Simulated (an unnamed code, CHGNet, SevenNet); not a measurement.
## How the lattice parameter c of TlSe (I4/mcm, No. 140) moves with the method

No measured value is used here.

```csv
level (code),value (Å)
PBE (unnamed code),7.150
PBEsol (unnamed code),(withheld)
```

**Question.** Fill in the missing entries.

**Answer.** 
- PBEsol (unnamed code), value (Å): 6.968

Density-functional levels without +SOC have no spin–orbit coupling. The unnamed code's density-functional and Hartree–Fock values are scalar-relativistic unless marked +SOC, with PAW data made under PBE.
